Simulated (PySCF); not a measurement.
Gas-phase reaction: 4 C3H5 (allyl) + 2 H2 → 3 C4H8 (1-butene)

Method: PySCF energies plus ideal-gas RRHO corrections (1 bar). 'Table' is the NASA 1993 thermochemical table (part measured, part estimated). S°(298 K) at PBE0/def2-TZVP differs from the NASA 1993 table for C3H5 (allyl) (-17 J/mol/K), C4H8 (1-butene) (-15 J/mol/K); whether the harmonic model or the table's entry is off was not settled. † marks an energy on the PBE0/def2-TZVP geometry and frequencies; other levels use their own. 6-31G* has spherical d functions here. Open shells (unrestricted): C3H5 (allyl) (multiplicity 2); the rest are closed-shell singlets. The harmonic model lacks anharmonicity and excited electronic states, which grow with temperature; levels with a mode under 35 cm⁻¹ are left out. Internal rotation in C4H8 (1-butene) is treated as a harmonic vibration of one conformer, which makes the entropy rough. The table's entry may be an old estimate for C3H5 (allyl) (not checked at source). Warning, spin contamination: C3H5 (allyl) (HF/6-31G*).

log10 K (1 bar standard state):

```tsv
T (K)	table	HF/6-31G*	PBE0/def2-QZVP†	PBE0/def2-TZVP	r2SCAN/def2-TZVP†	ωB97M-V/def2-TZVP†
500	47.7	18.0	44.8	44.9	37.8	48.7
1000	11.5	-3.2	10.7	10.7	7.2	12.6
1200	5.5	-6.8	5.0	5.0	2.1	6.6
1800	-4.5	-12.7	-4.4	-4.4	-6.4	-3.4
2500	-10.0	-15.8	-9.5	-9.5	-10.9	-8.8
```
Ten kJ in ΔG° is worth 1.04 decades in K at 500 K and 0.21 at 2500 K.
